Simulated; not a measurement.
Input file:

```yaml
crystal:
  periodic: [false, false, false]
  atoms:
    - {symbol: Ge, position_ang: [0.000000, 0.000000, 0.001833]}
    - {symbol: Mg, position_ang: [0.000000, 0.000000, -2.492667]}
    - {symbol: H, position_ang: [0.000000, 0.000000, 2.490833]}
basis:
  gaussian: {orbitals: def2-SVPD}
magnetization: {spin_polarized: false, initial_magnetization: 3}
hamiltonian: {xc: hf}
accuracy: high
output: {orbitals: {seedname: orbitals}}
```

```sh
$ dft run in.yaml --threads 1 --pin off --events-out ev --progress --plain --max-ram 2393MiB
```

Output:

```
1113 factors; integrals over basis functions are off by at most 4.5e-9 eV
mean field evaluation 1: about -61907.4468 eV, gradient 6.0e0 eV
mean field evaluation 2: about -61907.4785 eV, gradient 6.1e0 eV
mean field evaluation 4: about -61907.9561 eV, gradient 1.0e0 eV
mean field evaluation 8: about -61907.9928 eV, gradient 6.2e-1 eV
mean field evaluation 16: about -61908.3456 eV, gradient 3.9e-8 eV
mean field evaluation 32: about -61908.3291 eV, gradient 5.4e-1 eV
mean field evaluation 64: about -61903.8445 eV, gradient 2.7e0 eV
mean field evaluation 96: about -61907.9636 eV, gradient 2.4e-1 eV
mean field evaluation 128: about -61901.4057 eV, gradient 9.3e0 eV
mean field -61908.34555143 eV, -2275.0897360312 hartree, gradient 2.7e-8 eV, S^2 3.750000; 6 other end points of the search recorded, 0 dependent functions left out
reference -61908.34555143 eV, -2275.0897360312 hartree; 24, 21 occupied and 43, 46 virtual orbitals, 1113 factors
Total energy: -61908.34555143 eV, -2275.0897360312 hartree
```

Ran on 1 thread of Arm Neoverse V1, shared host: 4.4 s wall, 0.17 GiB peak host memory.
